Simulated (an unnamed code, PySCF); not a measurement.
Molecule: C4H5O2 (charge 0, doublet). It need not be the lowest isomer of its formula. SMILES: C(C([CH2])=O)(=O)C
Structure (B3LYP-D3(BJ)/def2-TZVP (unnamed code) minimum search):
```
C
O 1 1.2088
C 1 1.5000 2 123.98
H 3 1.0868 1 109.69 2 0.00
H 3 1.0919 4 110.61 1 -121.43
H 3 1.0919 4 110.61 5 -117.15
C 1 1.5425 2 120.00 3 -180.00
O 7 1.2364 1 119.53 2 -180.00
C 7 1.4191 8 123.14 1 -180.00
H 9 1.0798 7 120.70 8 180.00
H 9 1.0809 10 120.58 7 -180.00
```
Charge 0, spin multiplicity 2.
Markedly spin-contaminated UHF reference, which strains HF, MP2 and, less, CCSD(T): [CH2]C(=O)C(C)=O.

Property: enthalpy of formation at 298 K (from the atomisation energy, B3LYP-D3(BJ)/def2-TZVP harmonic zero-point and thermal terms from PySCF, and the atoms' enthalpies of formation in the G2/97 table; no spin-orbit terms, and no core term in the frozen-core levels), in eV. Correlated levels leave the core frozen unless marked. Open shells are spin-unrestricted. Spin-orbit coupling is left out. Non-relativistic. The coupled-cluster limit lacks core correlation, which all-electron functionals hold. Basis-set limits of correlation are two-point, X^-3; Hartree-Fock from the larger set. The bracket is a focal-point correction in the basis named.

```
level                          program  enthalpy of formation at 298 K (eV)
----------------------  --------------  -----------------------------------
HF/6-31G                       unnamed                                15.83
PBE0/STO-3G                    unnamed                                -6.58
PBE0-D3(BJ)/def2-TZVPD  unnamed + dftd3                                -2.08
PBE0/def2-QZVPP                unnamed                                -1.95
r2SCANh/def2-TZVPD             unnamed                                -1.47
LC-wPBE/def2-TZVPD             unnamed                                -1.74
SCS-MP2/cc-pVDZ                unnamed                                 2.17
```

### Question
Estimate the value at RI-MP2/CBS(cc-pVTZ,cc-pVQZ)+[CCSD(T)-MP2]/cc-pVTZ as computed with the unnamed code.

### Answer
-1.40 eV, so SCS-MP2/cc-pVDZ differs from it by 3.57 eV.
